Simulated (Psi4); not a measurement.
**[OF2]+ (SMILES F[O+]F) at UPBE/def2-TZVPD (sweep point 6)**

What is the vertical electron affinity of [OF2]+ at UPBE/def2-TZVPD (sweep point 6)? 

Program for the calculation: Psi4 1.11.

4 further runs of the same task are left out: 4 set aside as unsound or not needed.

## 1. Starting point

[OF2]+ has 3 atoms, charge +1, and is taken as a doublet. SMILES: `F[O+]F`. Geometry: relaxed at GFN2-xTB.

Bond lengths: F1–O2 1.287 Å, O2–F3 1.287 Å. Angles: F1–O2–F3 110.7°.

## 2. The energy at UPBE/def2-TZVPD (sweep point 6)

calc.dat reads:

```
memory 1.6 GB

molecule system {
  1 2
  F      1.75427056    -0.56572731     0.90506543
  O      0.00113384     0.91636599     0.10096807
  F     -1.75540439    -0.35061979    -1.00605239
  units bohr
  symmetry c1
}

set basis def2-TZVPD
set reference uks
set puream true
set scf_type pk
set dft_radial_points 99
set dft_spherical_points 590
set maxiter 150

e_tot, wfn = energy("pbe", return_wfn=True)
print_variables()
```

On the command line:

```sh
$ psi4 calc.dat calc.out -n 1
```

calc.out:

```text
[...]
  Running in c1 symmetry.
[...]
  Nuclear repulsion =   79.441141833396102
[...]
  Multiplicity = 2
[...]
  Nalpha       = 13
  Nbeta        = 12
[...]
    Number of basis functions: 120
[...]
   @UKS iter   1:  -274.02975474661747    5.05332e-01   3.35573e-03 ADIIS/DIIS
[...]
   @UKS iter   9:  -274.08495548388356   -1.45567e-08   2.93707e-07 DIIS
[...]
   @S^2 Observed:                7.514751068E-01
[...]
    Orbital Energies [Eh]
    ---------------------
    Alpha Occupied:
       1A    -24.762214     2A    -24.762192     3A    -19.439088
       4A     -1.739000     5A     -1.578946     6A     -1.245987
       7A     -1.008904     8A     -0.948631     9A     -0.941745
      10A     -0.809155    11A     -0.775262    12A     -0.767726
      13A     -0.688766
    Alpha Virtual:
      14A     -0.476778    15A     -0.414861    16A     -0.193430
      17A     -0.135418    18A     -0.130065    19A     -0.129370
      20A     -0.063725    21A     -0.059576    22A     -0.052891
      23A     -0.045802    24A     -0.043462    25A      0.025026
[...]
  @UKS Final Energy:  -274.08495548388356
   => Energetics <=
    Nuclear Repulsion Energy =             79.4411418333961024
    One-Electron Energy =                -528.5574828983729958
    Two-Electron Energy =                 203.7060610680543107
    DFT Exchange-Correlation Energy =     -28.6746754869610001
    Empirical Dispersion Energy =           0.0000000000000000
    VV10 Nonlocal Energy =                  0.0000000000000000
    Total Energy =                       -274.0849554838835616
[...]
 Multipole Moments:
 ------------------------------------------------------------------------------------
     Multipole            Electronic (a.u.)      Nuclear  (a.u.)        Total (a.u.)
 ------------------------------------------------------------------------------------
 L = 1.  Multiply by 2.5417464519 to convert [e a0] to [Debye]
 Dipole X            :         -0.0138200            0.0222006            0.0083806
 Dipole Y            :         -0.2544965            0.4108900            0.1563935
 Dipole Z            :          0.0000000           -0.0000000            0.0000000
 Magnitude           :                                                    0.1566178
[...]
```

It took 13 s on 1 thread of Intel Xeon Platinum 8488C (Sapphire Rapids), shared host; peak memory 0.72 GiB.

## 3. Singlet neutral OF2 at the same level

input.dat reads:

```
memory 1.6 GB

molecule geom {
  0 1
  F      1.75427056    -0.56572731     0.90506543
  O      0.00113384     0.91636599     0.10096807
  F     -1.75540439    -0.35061979    -1.00605239
  units au
  symmetry c1
}

set {
  puream               true
  scf_type             pk
  dft_radial_points    99
  dft_spherical_points 590
}

e_tot = energy("pbe/def2-TZVPD")
print_variables()
```

On the command line:

```sh
$ psi4 input.dat output.dat -n 1
```

output.dat:

```text
[...]
  Running in c1 symmetry.
[...]
  Nuclear repulsion =   79.441141833396102
[...]
  Multiplicity = 1
[...]
  Nalpha       = 13
  Nbeta        = 13
[...]
    Number of basis functions: 120
[...]
   @RKS iter   1:  -274.49061589424150    4.44706e-02   2.80915e-03 DIIS/ADIIS
[...]
   @RKS iter   7:  -274.51982691243762   -2.51332e-08   3.77355e-07 DIIS
[...]
    Orbital Energies [Eh]
    ---------------------
    Doubly Occupied:
       1A    -24.344053     2A    -24.344026     3A    -18.945625
       4A     -1.324505     5A     -1.181585     6A     -0.836194
       7A     -0.614414     8A     -0.545455     9A     -0.521753
      10A     -0.411837    11A     -0.400948    12A     -0.381448
      13A     -0.245821
[...]
  @RKS Final Energy:  -274.51982691243762
   => Energetics <=
    Nuclear Repulsion Energy =             79.4411418333961024
    One-Electron Energy =                -538.9343544155046857
    Two-Electron Energy =                 214.1305628902364617
    DFT Exchange-Correlation Energy =     -29.1571772205655115
    Empirical Dispersion Energy =           0.0000000000000000
    VV10 Nonlocal Energy =                  0.0000000000000000
    Total Energy =                       -274.5198269124376225
[...]
 Multipole Moments:
 ------------------------------------------------------------------------------------
     Multipole            Electronic (a.u.)      Nuclear  (a.u.)        Total (a.u.)
 ------------------------------------------------------------------------------------
 L = 1.  Multiply by 2.5417464519 to convert [e a0] to [Debye]
 Dipole X            :         -0.0219949            0.0222006            0.0002057
 Dipole Y            :         -0.4061481            0.4108900            0.0047419
 Dipole Z            :         -0.0000000           -0.0000000           -0.0000000
 Magnitude           :                                                    0.0047464
[...]
```

Wall time 8.7 s (1 thread of Intel Xeon Platinum 8488C (Sapphire Rapids), shared host); peak memory 0.71 GiB.

## 4. What came out

Level: UPBE/def2-TZVPD (sweep point 6).

```
                                           quantity          value
                       doublet [OF2]+: total energy  -274.08496 Eh
 doublet [OF2]+: HOMO energy (highest over α and β)      -18.74 eV
  doublet [OF2]+: LUMO energy (lowest over α and β)      -17.04 eV
                               doublet [OF2]+: ⟨S²⟩          0.751
                  singlet neutral OF2: total energy  -274.51983 Eh
                 singlet neutral OF2: dipole moment         0.01 D
                   singlet neutral OF2: HOMO energy       -6.69 eV
                   singlet neutral OF2: LUMO energy       -1.88 eV
                 singlet neutral OF2: HOMO–LUMO gap        4.81 eV
vertical electron affinity (to the singlet neutral)      11.833 eV
```

In words: At fixed nuclei the extra electron is bound by 11.83 eV (1142 kJ/mol).
